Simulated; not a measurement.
Nudged elastic band run: AlFH₂

input.yaml

```yaml
crystal:
  periodic: [false, false, false]
  atoms:
    - { symbol: Al, position_ang: [-0.048744, -0.036599, 0.009643] }
    - { symbol: F, position_ang: [1.253589, 0.973509, -0.250557] }
    - { symbol: H, position_ang: [-0.427404, -1.023652, -1.160852] }
    - { symbol: H, position_ang: [-0.777443, 0.086743, 1.401665] }
basis:
  gaussian: { orbitals: def2-SVP }
hamiltonian:
  xc: b3lyp
neb:
  order_check: false
  images: 7
  f_tol: 0.03
  max_iterations: 60
  final_atoms:
    - { symbol: Al, position_ang: [-0.94827, -0.54196819, 0.53782627] }
    - { symbol: F, position_ang: [0.80488069, 0.28936037, -0.76430745] }
    - { symbol: H, position_ang: [0.65519485, -0.25594468, -1.50965671] }
    - { symbol: H, position_ang: [-0.51180754, 0.5085535, 1.73603688] }
  initial_path:
    images:
      - { positions_ang: [[-0.048744, -0.036599, 0.009643], [1.253589, 0.973509, -0.250557], [-0.427404, -1.023652, -1.160852], [-0.777443, 0.086743, 1.401665]] }
      - { positions_ang: [[-0.04983356, -0.02548648, 0.1689363], [1.20620836, 0.83606458, -0.46360018], [-0.26844594, -0.87318604, -1.19202582], [-0.88793086, 0.06260894, 1.4865887]] }
      - { positions_ang: [[-0.05092312, -0.01437397, 0.3282296], [1.15882773, 0.69862016, -0.67664336], [-0.10948789, -0.72272008, -1.22319963], [-0.99841872, 0.03847489, 1.5715124]] }
      - { positions_ang: [[-0.05201268, -0.00326145, 0.4875229], [1.11144709, 0.56117574, -0.88968654], [0.04947017, -0.57225412, -1.25437345], [-1.10890658, 0.01434083, 1.65643609]] }
      - { positions_ang: [[-0.05310224, 0.00785107, 0.6468162], [1.06406645, 0.42373132, -1.10272972], [0.20842822, -0.42178817, -1.28554727], [-1.21939444, -0.00979323, 1.74135979]] }
      - { positions_ang: [[-0.27689418, -0.12960375, 0.61956872], [0.99927001, 0.39013859, -1.01812415], [0.32011988, -0.38032729, -1.34157463], [-1.04249771, 0.11979346, 1.74002906]] }
      - { positions_ang: [[-0.50068612, -0.26705856, 0.59232124], [0.93447357, 0.35654585, -0.93351858], [0.43181153, -0.33886642, -1.39760199], [-0.86560099, 0.24938014, 1.73869834]] }
      - { positions_ang: [[-0.72447806, -0.40451338, 0.56507375], [0.86967713, 0.32295311, -0.84891302], [0.54350319, -0.29740555, -1.45362935], [-0.68870426, 0.37896682, 1.73736761]] }
      - { positions_ang: [[-0.94827, -0.54196819, 0.53782627], [0.80488069, 0.28936037, -0.76430745], [0.65519485, -0.25594468, -1.50965671], [-0.51180754, 0.5085535, 1.73603688]] }
```

Launched with:

```bash
$ dft run input.yaml --threads 1 --pin off --max-ram 2048MiB --backend cpu --events-out ev --progress --plain --runs-dir out
```

Output, in part (warnings, iteration lines, the closing report on the highest movable image, with atoms numbered from 0):

```
NEB end point (image 0): max|allowed force component| = 1.717e-2 eV/Å (the criterion of neb.relax_end_points is 1.000e-2)
NEB end point (image 8): max|allowed force component| = 1.554e-2 eV/Å (the criterion of neb.relax_end_points is 1.000e-2)
NEB iter   1: max|band force component| = 6.354e0 eV/Å  barrier→ = 4.6831 eV  barrier← = 1.7435 eV  Δτ_max = 0.1869 Å  (192 SCF iters)
NEB iter   2: max|band force component| = 2.394e0 eV/Å  barrier→ = 4.6667 eV  barrier← = 1.7271 eV  Δτ_max = 0.2000 Å  (182 SCF iters)
NEB iter   3: max|band force component| = 1.411e0 eV/Å  barrier→ = 4.2874 eV  barrier← = 1.3478 eV  Δτ_max = 0.2000 Å  (172 SCF iters)
NEB iter   4: max|band force component| = 1.307e0 eV/Å  barrier→ = 3.6693 eV  barrier← = 0.7297 eV  Δτ_max = 0.2000 Å  (170 SCF iters)
NEB iter   5: max|band force component| = 7.691e-1 eV/Å  barrier→ = 3.4245 eV  barrier← = 0.4849 eV  Δτ_max = 0.2000 Å  (166 SCF iters)
NEB iter   6: max|band force component| = 1.234e0 eV/Å  barrier→ = 3.4306 eV  barrier← = 0.4910 eV  Δτ_max = 0.0703 Å  (166 SCF iters)
NEB iter   7: max|band force component| = 1.226e0 eV/Å  barrier→ = 3.4377 eV  barrier← = 0.4981 eV  Δτ_max = 0.0448 Å  (150 SCF iters)
NEB iter   8: max|band force component| = 4.195e-1 eV/Å  barrier→ = 3.3530 eV  barrier← = 0.4134 eV  CI = image 5  Δτ_max = 0.0423 Å  (149 SCF iters)
NEB iter   9: max|band force component| = 6.032e-2 eV/Å  barrier→ = 3.3676 eV  barrier← = 0.4280 eV  CI = image 5  Δτ_max = 0.0130 Å  (157 SCF iters)
NEB iter  10: max|band force component| = 1.243e-2 eV/Å  barrier→ = 3.3670 eV  barrier← = 0.4274 eV  CI = image 5  Δτ_max = 0.0000 Å  (297 SCF iters)
Total energy: -9340.81593582 eV, -343.2686542090 hartree
Atom 0 at    -0.463546    -0.448691     0.286875 Å, force    -0.005714    -0.006705     0.000677 eV/Å
Atom 1 at     0.809427     0.565389    -0.734927 Å, force     0.005744     0.004362    -0.005566 eV/Å
Atom 2 at     0.426750    -0.461498    -1.210263 Å, force    -0.003440     0.003121     0.010464 eV/Å
Atom 3 at    -0.772633     0.344801     1.658215 Å, force     0.003410    -0.000779    -0.005575 eV/Å
Dipole moment:    -0.084955    -0.073997     0.061578 e Å
```

The forces met the threshold. A vibrational analysis at the climbing image gives one clearly imaginary mode, 1214i cm⁻¹: a first-order saddle point. The orbitals stay closed-shell, which can raise the energy where a bond breaks towards radicals; this wasn't checked here.

Final band (atoms are numbered from 1 in the order of the input):

```
image  path coordinate (Å)  energy (eV)  Al1–F2 (Å)  Al1–H3 (Å)  F2–H3 (Å)
    0                 0.00         0.00        1.67        1.58       2.76
    1                 0.30         0.18        1.66        1.57       2.49
    2                 0.59         0.74        1.66        1.57       2.18
    3                 0.89         1.68        1.70        1.58       1.85
    4                 1.19         2.80        1.79        1.63       1.52
    5                 1.49         3.37        1.92        1.74       1.19
    6                 1.75         3.12        2.11        1.97       0.99
    7                 2.01         2.97        2.28        2.30       0.95
    8                 2.27         2.94        2.34        2.62       0.94
```

The run took 49 s on 1 thread of Arm Neoverse V1, with other jobs on the host, peak memory 0.07 GiB.
